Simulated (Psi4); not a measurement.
# SiNH2Cl (SMILES N[Si]Cl) at HF/def2-TZVP

What is the vertical ionisation energy of SiNH2Cl at HF/def2-TZVP? 

The calculation is run with Psi4 1.11.

## Step 1: The molecule

SiNH2Cl: 5 atoms, total charge 0, spin state singlet. SMILES: `N[Si]Cl`. The shape is that of a PBE0-D4/def2-TZVP optimisation. This is one conformer, not always the lowest.

Bond lengths: N1–Si2 1.701 Å, Si2–Cl3 2.104 Å, N1–H4 1.009 Å, N1–H5 1.010 Å. Angles: N1–Si2–Cl3 98.2°, Si2–N1–H4 121.0°, Si2–N1–H5 126.0°, H4–N1–H5 113.0°.

## Step 2: Energy and gradient at HF/def2-TZVP

The input, clh2nsi_ase.py:

```python
import numpy as np
from ase.calculators.psi4 import Psi4
from ase import Atoms

atoms = Atoms(['N', 'Si', 'Cl', 'H', 'H'], positions=[
    [-0.148200, 0.583400, -0.233900],
    [-0.116200, -0.341800, 1.192600],
    [0.649000, -2.124500, 0.377300],
    [-0.473300, 1.538600, -0.227400],
    [0.138600, 0.270600, -1.150000],
])
calc = Psi4(atoms=atoms, method='hf', basis='def2-TZVP', memory='1600MB', num_threads=1, charge=0, multiplicity=1, label='psi4-calc')
calc.psi4.set_options({'puream': True, 'e_convergence': 1e-09, 'd_convergence': 1e-08, 'scf_type': 'pk'})
atoms.calc = calc

forces = atoms.get_forces()
print(f'energy: {atoms.get_potential_energy():.6f} eV')
print('forces / eV A^-1')
print(np.round(forces, 5))
```

Command:

```console
$ python clh2nsi_ase.py
```

psi4-calc.dat:

```text
[...]
  Running in c1 symmetry.
[...]
  Nuclear repulsion =  131.390318799166209
[...]
  Multiplicity = 1
[...]
  Nalpha       = 20
  Nbeta        = 20
[...]
    Number of basis functions: 117
[...]
   @RHF iter   1:  -804.05465643254843   -5.96393e-01   4.12336e-03 ADIIS/DIIS
[...]
   @RHF iter  12:  -804.15111272412241   -2.50111e-12   2.79019e-09 DIIS
[...]
    Orbital Energies [Eh]
    ---------------------
    Doubly Occupied:
       1A   -104.811349     2A    -68.818833     3A    -15.567960
       4A    -10.541232     5A     -8.007674     6A     -8.006936
       7A     -8.006797     8A     -6.162510     9A     -4.264929
      10A     -4.264504    11A     -4.263844    12A     -1.165970
      13A     -1.075913    14A     -0.698533    15A     -0.688478
      16A     -0.544077    17A     -0.479615    18A     -0.461229
      19A     -0.433766    20A     -0.352759
[...]
  @RHF Final Energy:  -804.15111272412241
   => Energetics <=
    Nuclear Repulsion Energy =            131.3903187991662094
    One-Electron Energy =               -1373.8490480957534601
    Two-Electron Energy =                 438.3076165724648945
    Total Energy =                       -804.1511127241224131
[...]
 Multipole Moments:
 ------------------------------------------------------------------------------------
     Multipole            Electronic (a.u.)      Nuclear  (a.u.)        Total (a.u.)
 ------------------------------------------------------------------------------------
 L = 1.  Multiply by 2.5417464519 to convert [e a0] to [Debye]
 Dipole X            :          0.8914025           -1.1210147           -0.2296121
 Dipole Y            :         -3.5989360            4.5469305            0.9479945
 Dipole Z            :          1.6641150           -2.1290867           -0.4649717
 Magnitude           :                                                    1.0805619
[...]
  -Total Gradient:
     Atom            X                  Y                   Z
    ------   -----------------  -----------------  -----------------
       1        0.000596928967    -0.003804534762     0.003529914753
       2        0.000180891123    -0.005330260931     0.008231560288
       3       -0.000486053338     0.001639903376    -0.000352808521
       4       -0.004107291906     0.011855298780     0.000443336488
       5        0.003815525154    -0.004360406460    -0.011852003009
[...]
```

On the terminal:

```text
energy: -21882.066350 eV
forces / eV A^-1
[[-0.0307   0.19564 -0.18152]
 [-0.0093   0.27409 -0.42328]
 [ 0.02499 -0.08433  0.01814]
 [ 0.21121 -0.60962 -0.0228 ]
 [-0.1962   0.22422  0.60945]]
```

It took 9 s on 1 thread of Intel Xeon 6975P-C (Granite Rapids), shared host; peak memory 0.57 GiB.

## Step 3: The doublet cation at the same level

The input, clh2nsi.xyz:

```xyz
5
ClH2NSi
N     -0.148200     0.583400    -0.233900
Si    -0.116200    -0.341800     1.192600
Cl     0.649000    -2.124500     0.377300
H     -0.473300     1.538600    -0.227400
H      0.138600     0.270600    -1.150000
```

The input, job.py:

```python
import psi4

psi4.set_memory(1600000000)
psi4.set_num_threads(1)
psi4.set_output_file('run.log', False)

with open('clh2nsi.xyz') as f:
    atoms = ''.join(f.readlines()[2:])
mol = psi4.geometry('1 2\n' + atoms + 'symmetry c1')

psi4.set_options({
    'basis': 'def2-TZVP',
    'reference': 'uhf',
    'puream': True,
    'e_convergence': 1e-09,
    'd_convergence': 1e-08,
    'scf_type': 'pk',
    'maxiter': 200,
})

energy_value, wavefunction = psi4.gradient("scf", molecule=mol, return_wfn=True)
print('gradient / Eh bohr^-1')
print(energy_value.np.round(6))
print(f'energy = {wavefunction.energy():.10f} Eh')
```

Command:

```console
$ python job.py
```

run.log:

```text
[...]
  Running in c1 symmetry.
[...]
  Nuclear repulsion =  131.390318799166209
[...]
  Multiplicity = 2
[...]
  Nalpha       = 20
  Nbeta        = 19
[...]
    Number of basis functions: 117
[...]
   @UHF iter   1:  -803.71453895846003   -2.56275e-01   4.11265e-03 DIIS/ADIIS
[...]
   @UHF iter  18:  -803.83684985311902   -1.35287e-11   6.60439e-09 DIIS
[...]
   @S^2 Observed:                7.663727585E-01
[...]
    Orbital Energies [Eh]
    ---------------------
    Alpha Occupied:
       1A   -105.060839     2A    -69.147658     3A    -15.805673
       4A    -10.787122     5A     -8.257849     6A     -8.251659
       7A     -8.251582     8A     -6.486997     9A     -4.594464
      10A     -4.589359    11A     -4.586311    12A     -1.394338
      13A     -1.314315    14A     -0.955450    15A     -0.910365
      16A     -0.795818    17A     -0.705961    18A     -0.704730
      19A     -0.671821    20A     -0.651440
    Alpha Virtual:
      21A     -0.199873    22A     -0.122173    23A     -0.057856
      24A     -0.007680    25A      0.011830    26A      0.066954
[...]
  @UHF Final Energy:  -803.83684985311902
   => Energetics <=
    Nuclear Repulsion Energy =            131.3903187991662094
    One-Electron Energy =               -1363.4998429133302125
    Two-Electron Energy =                 428.2726742610450970
    Total Energy =                       -803.8368498531190198
  UHF NO Occupations:
  HONO-2 :   18  A 1.9977689
  HONO-1 :   19  A 1.9947713
[...]
 Multipole Moments:
 ------------------------------------------------------------------------------------
     Multipole            Electronic (a.u.)      Nuclear  (a.u.)        Total (a.u.)
 ------------------------------------------------------------------------------------
 L = 1.  Multiply by 2.5417464519 to convert [e a0] to [Debye]
 Dipole X            :          0.4199508           -1.1210147           -0.7010638
 Dipole Y            :         -2.8261814            4.5469305            1.7207491
 Dipole Z            :          2.7255224           -2.1290867            0.5964357
 Magnitude           :                                                    1.9514619
[...]
  -Total Gradient:
     Atom            X                  Y                   Z
    ------   -----------------  -----------------  -----------------
       1        0.012529512894    -0.008891982033    -0.048183635839
       2       -0.025909355409     0.023410610464     0.091049966271
       3        0.015247829583    -0.024958702962    -0.034386548460
       4       -0.003069526272     0.007309029975     0.002989925915
       5        0.001201539204     0.003131044562    -0.011469707890
[...]
```

Standard output:

```text
gradient / Eh bohr^-1
[[ 0.01253  -0.008892 -0.048184]
 [-0.025909  0.023411  0.09105 ]
 [ 0.015248 -0.024959 -0.034387]
 [-0.00307   0.007309  0.00299 ]
 [ 0.001202  0.003131 -0.01147 ]]
energy = -803.8368498531 Eh
```

Run time: 10 s. Hardware: 1 thread of Intel Xeon 6975P-C (Granite Rapids), shared host; peak memory 0.55 GiB.

## Step 4: Outcome

At HF/def2-TZVP:

```
                                          quantity          value
                     singlet SiNH2Cl: total energy  -804.15111 Eh
                    singlet SiNH2Cl: dipole moment         2.75 D
                      singlet SiNH2Cl: HOMO energy       -9.60 eV
                      singlet SiNH2Cl: LUMO energy        1.58 eV
                    singlet SiNH2Cl: HOMO–LUMO gap       11.17 eV
         singlet SiNH2Cl: largest force on an atom     0.678 eV/Å
                      doublet cation: total energy  -803.83685 Eh
doublet cation: HOMO energy (highest over α and β)      -17.73 eV
 doublet cation: LUMO energy (lowest over α and β)       -7.58 eV
                              doublet cation: ⟨S²⟩          0.766
          doublet cation: largest force on an atom     5.014 eV/Å
vertical ionisation energy (to the doublet cation)       8.552 eV
```

**Reading.** Removing an electron at fixed nuclei costs 8.55 eV (825 kJ/mol). The largest force (singlet SiNH2Cl) is 0.68 eV/Å: the shape isn't a stationary point for this species at this level. −ε(HOMO) before ionisation, 9.60 eV, is 1.05 eV above this ionisation energy.
